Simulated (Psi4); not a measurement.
**CH5AlO (SMILES [CH3][AlH][OH]): CCSD(T)/def2-SVP**

Aim: the vertical singlet–triplet gap of CH5AlO at CCSD(T)/def2-SVP, from 2 runs. 

Program for the calculation: Psi4 1.11.

7 further runs of the same task are left out: 7 that didn't finish. Runs told in other sessions of the task aren't counted.

### 1 The structure to begin with

CH5AlO has 8 atoms, charge 0, and is taken as a singlet. As SMILES, `[CH3][AlH][OH]`. The shape is that of a PBE0-D4/def2-TZVP optimisation. This is one conformer, not always the lowest.

Bond lengths: C1–Al2 1.941 Å, Al2–O3 1.701 Å, C1–H4 1.095 Å, C1–H5 1.092 Å, C1–H6 1.095 Å, Al2–H7 1.589 Å, O3–H8 0.956 Å. Angles: C1–Al2–O3 117.6°, C1–Al2–H7 124.2°, O3–Al2–H7 118.3°, Al2–C1–H4 111.0°, Al2–C1–H5 111.9°, Al2–C1–H6 111.2°, Al2–O3–H8 122.5°, H4–C1–H5 107.9°, H4–C1–H6 106.4°, H5–C1–H6 108.2°.

### 2 A single-point energy at CCSD(T)/def2-SVP

Contents of ch5alo.dat:

```
memory 1600 MB

molecule system {
  0 1
  C     -0.777900     0.982200    -0.070900
  Al     0.579700    -0.394200    -0.239900
  O      0.544600    -1.676400     0.876800
  H     -0.325100     1.954500     0.149300
  H     -1.491400     0.755400     0.724300
  H     -1.335700     1.105000    -1.004800
  H      1.716800    -0.394500    -1.350200
  H      1.181200    -2.389100     0.859500
  symmetry c1
}

set basis def2-SVP
set reference rhf
set puream true
set scf_type pk
set num_frozen_docc 7

energy_value, wavefunction = energy("ccsd(t)", return_wfn=True)
print_variables()
```

The run is started by

```console
$ psi4 -n 1 ch5alo.dat ch5alo.out
```

ch5alo.out:

```text
[...]
  Running in c1 symmetry.
[...]
  Nuclear repulsion =   98.976519589456259
[...]
  Multiplicity = 1
[...]
  Nalpha       = 16
  Nbeta        = 16
[...]
    Number of basis functions: 71
[...]
   @RHF iter   1:  -357.29218931459394   -9.53187e-01   8.11820e-03 ADIIS/DIIS
[...]
   @RHF iter  11:  -357.44848045431627   -1.76215e-12   2.71612e-09 DIIS
[...]
    Orbital Energies [Eh]
    ---------------------
    Doubly Occupied:
       1A    -58.438394     2A    -20.523258     3A    -11.196780
       4A     -4.874745     5A     -3.194129     6A     -3.191842
       7A     -3.190252     8A     -1.274432     9A     -0.908950
      10A     -0.671060    11A     -0.548363    12A     -0.539046
      13A     -0.530843    14A     -0.489303    15A     -0.473907
      16A     -0.408725
[...]
  @RHF Final Energy:  -357.44848045431627
   => Energetics <=
    Nuclear Repulsion Energy =             98.9765195894562595
    One-Electron Energy =                -691.9419380423520352
    Two-Electron Energy =                 235.5169379985794933
    Total Energy =                       -357.4484804543162682
[...]
 Multipole Moments:
 ------------------------------------------------------------------------------------
     Multipole            Electronic (a.u.)      Nuclear  (a.u.)        Total (a.u.)
 ------------------------------------------------------------------------------------
 L = 1.  Multiply by 2.5417464519 to convert [e a0] to [Debye]
 Dipole X            :          1.9731834           -1.6992621            0.2739213
 Dipole Y            :         -2.9346316            2.8690055           -0.0656261
 Dipole Z            :          0.5276105           -0.7373228           -0.2097123
 Magnitude           :                                                    0.3511679
[...]
      * MP2 total energy                      = -357.851193399022065
[...]
      * CCSD total energy                     = -357.883428140398792
[...]
      * CCSD(T) total energy                  = -357.892985214253315
[...]
```

Wall time 6.6 s (1 thread of Intel Xeon 6975P-C (Granite Rapids), shared host); peak memory 0.37 GiB.

### 3 The triplet

Contents of calc.inp:

```
memory 1600 MB

molecule {
  0 3
  C     -0.777900     0.982200    -0.070900
  Al     0.579700    -0.394200    -0.239900
  O      0.544600    -1.676400     0.876800
  H     -0.325100     1.954500     0.149300
  H     -1.491400     0.755400     0.724300
  H     -1.335700     1.105000    -1.004800
  H      1.716800    -0.394500    -1.350200
  H      1.181200    -2.389100     0.859500
  symmetry c1
}

set {
  basis                   def2-SVP
  reference               uhf
  puream                  true
  scf_type                pk
  num_frozen_docc         7
  maxiter                 100
  soscf                   true
  soscf_start_convergence 0.001
}

energy("ccsd(t)")
```

The run is started by

```console
$ psi4 -i calc.inp -o calc.out -n 1
```

calc.out:

```text
[...]
  Running in c1 symmetry.
[...]
  Nuclear repulsion =   98.976519589456259
[...]
  Multiplicity = 3
[...]
  Nalpha       = 17
  Nbeta        = 15
[...]
    Number of basis functions: 71
[...]
   @UHF iter   1:  -357.03910294836476   -7.00100e-01   8.10635e-03 DIIS/ADIIS
[...]
   @UHF iter  31:  -357.22151012564382   -7.95808e-13   3.90834e-09 SOSCF, nmicro=conv
[...]
   @S^2 Observed:                2.008198960E+00
[...]
    Orbital Energies [Eh]
    ---------------------
    Alpha Occupied:
       1A    -58.439764     2A    -20.487233     3A    -11.348685
       4A     -4.878338     5A     -3.200731     6A     -3.199937
       7A     -3.192962     8A     -1.245924     9A     -1.058726
      10A     -0.672479    11A     -0.660364    12A     -0.660181
      13A     -0.608771    14A     -0.509271    15A     -0.481579
      16A     -0.440212    17A     -0.149586
    Alpha Virtual:
      18A      0.080816    19A      0.156858    20A      0.194302
      21A      0.195643    22A      0.202240    23A      0.251333
      24A      0.276230    25A      0.288003    26A      0.444827
[...]
  @UHF Final Energy:  -357.22151012564382
   => Energetics <=
    Nuclear Repulsion Energy =             98.9765195894562595
    One-Electron Energy =                -691.0026732131211702
    Two-Electron Energy =                 234.8046434980210506
    Total Energy =                       -357.2215101256438174
  UHF NO Occupations:
  HONO-2 :   15  A 1.9983489
  HONO-1 :   16  A 1.0000000
  HONO-0 :   17  A 1.0000000
  LUNO+0 :   18  A 0.0016511
  LUNO+1 :   19  A 0.0012438
[...]
 Multipole Moments:
 ------------------------------------------------------------------------------------
     Multipole            Electronic (a.u.)      Nuclear  (a.u.)        Total (a.u.)
 ------------------------------------------------------------------------------------
 L = 1.  Multiply by 2.5417464519 to convert [e a0] to [Debye]
 Dipole X            :          0.6655962           -1.6992621           -1.0336659
 Dipole Y            :         -1.4344385            2.8690055            1.4345670
 Dipole Z            :          0.6852022           -0.7373228           -0.0521206
 Magnitude           :                                                    1.7689444
[...]
      * MP2 total energy                      = -357.603696331949436
[...]
      * CCSD total energy                     = -357.650159696823039
[...]
      * CCSD(T) total energy                     = -357.662002112932498
[...]
```

Run time: 30 s. Hardware: 1 thread of Intel Xeon 6975P-C (Granite Rapids), shared host; peak memory 0.38 GiB.

### 4 Results

Level: CCSD(T)/def2-SVP, 7 core orbitals frozen.

```
                                                           quantity          value
                                              singlet: total energy  -357.89299 Eh
                       singlet: HOMO energy (Hartree–Fock orbitals)      -11.12 eV
                       singlet: LUMO energy (Hartree–Fock orbitals)        2.47 eV
                     singlet: HOMO–LUMO gap (Hartree–Fock orbitals)       13.59 eV
               singlet: correlation energy (7 core orbitals frozen)     -444.5 mEh
                                            singlet: (T) correction      -9.56 mEh
                                             singlet: T1 diagnostic          0.013
                                              triplet: total energy  -357.66200 Eh
triplet: HOMO energy (Hartree–Fock orbitals) (highest over α and β)       -4.07 eV
 triplet: LUMO energy (Hartree–Fock orbitals) (lowest over α and β)       -2.40 eV
               triplet: correlation energy (7 core orbitals frozen)     -440.5 mEh
                                            triplet: (T) correction     -11.84 mEh
                         triplet: ⟨S²⟩ of the reference determinant          2.008
                                             triplet: T1 diagnostic          0.107
                   vertical energy of the triplet above the singlet       6.285 eV
```

At this shape the triplet lies 6.29 eV (145 kcal/mol) above the singlet. The triples (singlet) make up 2.2 % of the correlation energy. The T1 diagnostic (triplet) of 0.107 is above the customary mark for such species, so a single reference may not serve. The triples (triplet) make up 2.7 % of the correlation energy.
